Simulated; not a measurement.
**ZnGeN2 (Pna2₁, No. 33)**

The numbers are results of r²SCAN (PAW), not measurements.

Run with plane-wave cutoff 560 eV, 6×6×8 k mesh (along the axes of the cell as run), Fermi–Dirac smearing 0.01 eV, scalar-relativistic PAW data made under PBE.

Cell (relaxed at this level):

```
CELL_PARAMETERS angstrom
      5.44649     0.00000     0.00000
      0.00000     6.42506     0.00000
      0.00000     0.00000     5.18759
ATOMIC_POSITIONS crystal
  Ge 0.57665 0.37456 0.99998
  Ge 0.42335 0.62544 0.49998
  Ge 0.92335 0.87456 0.49998
  Ge 0.07665 0.12544 0.99998
  Zn 0.58375 0.87541 0.99920
  Zn 0.41625 0.12459 0.49920
  Zn 0.91625 0.37541 0.49920
  Zn 0.08375 0.62459 0.99920
  N  0.59788 0.85968 0.39211
  N  0.40212 0.14032 0.89211
  N  0.90212 0.35968 0.89211
  N  0.09788 0.64032 0.39211
  N  0.56609 0.38995 0.35870
  N  0.43391 0.61005 0.85870
  N  0.93391 0.88995 0.85870
  N  0.06609 0.11005 0.35870
```

```yaml
band_gap: 2.30 eV (direct)
```

Spin–orbit coupling is not included.

Static lattice: no zero-point or thermal effects.

The result took very roughly 12 core-minutes.

The program is a quantum-chemistry and plane-wave code.
